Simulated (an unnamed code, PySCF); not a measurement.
Molecule: fluoroethane, C2H5F (charge 0, singlet). SMILES: CCF
Geometry from a B3LYP-D3(BJ)/def2-TZVP (unnamed code) optimisation:
```xyz
8

C     -1.1844     0.1694     0.1999
C      0.3080     0.1938     0.4228
F      0.9625    -0.3908    -0.6677
H     -1.5420    -0.8555     0.0936
H     -1.6940     0.6258     1.0516
H     -1.4495     0.7268    -0.6992
H      0.5945    -0.3737     1.3112
H      0.6872     1.2141     0.5156
```

PBE beside other levels, property by property. Correlated levels leave the core frozen unless marked. Open shells are spin-unrestricted. No spin-orbit coupling. Non-relativistic. CBS marks a two-point X^-3 extrapolation of the correlation energy; Hartree-Fock from the larger set (for Q and 5 zeta extrapolated as (X+1)exp(-9√X)). [CCSD(T)-MP2]/basis is that difference in the basis named. Rows marked 298 K are enthalpies with B3LYP-D3(BJ) harmonic zero-point and thermal terms from PySCF. Enthalpies of formation rest on the atoms' values in the G2/97 table (older ones for B and Si), with no core term in the frozen-core levels. The coupled-cluster column (unnamed code) is a level with limits of its own: (a) RI-MP2/CBS(aug-cc-pVTZ,aug-cc-pVQZ)+[CCSD(T)-MP2]/aug-cc-pVTZ; (b) CCSD(T)/CBS(cc-pVTZ,cc-pVQZ); (c) CCSD(T)/CBS(cc-pVQZ,cc-pV5Z).

```csv
property,PBE/def2-TZVPD (unnamed code),PBE0/def2-TZVPD (unnamed code),CAM-B3LYP/def2-TZVPD (unnamed code),wB97M-V/def2-TZVPD (unnamed code),coupled cluster,measured
"C-C bond dissociation enthalpy, 298 K, to [CH3] (CH3) + [CH2]F (kcal/mol)",90.4,89.6,88.7,93.2,93.2 (b),-
enthalpy of formation at 298 K by atomisation (kcal/mol),-75.7,-64.5,-67.4,-65.3,-63.9 (c),-65.1
"C-F bond dissociation enthalpy, 298 K, to [CH2]C + F atom (kcal/mol)",116.0,109.6,112.0,113.3,114.1 (a),-
```

Measured values: Active Thermochemical Tables 1.112 (ions: stationary electron), as tabulated in the package chemicals; they hold spin-orbit effects, which all levels lack, and core correlation, which the frozen-core levels lack.

As the rows show:
- C-C bond dissociation enthalpy, 298 K, to [CH3] (CH3) + [CH2]F: PBE lies 2.8 kcal/mol below coupled cluster.
- enthalpy of formation at 298 K by atomisation: PBE lies 10.6 kcal/mol below the measured value.
- C-F bond dissociation enthalpy, 298 K, to [CH2]C + F atom: PBE lies 1.9 kcal/mol above coupled cluster.
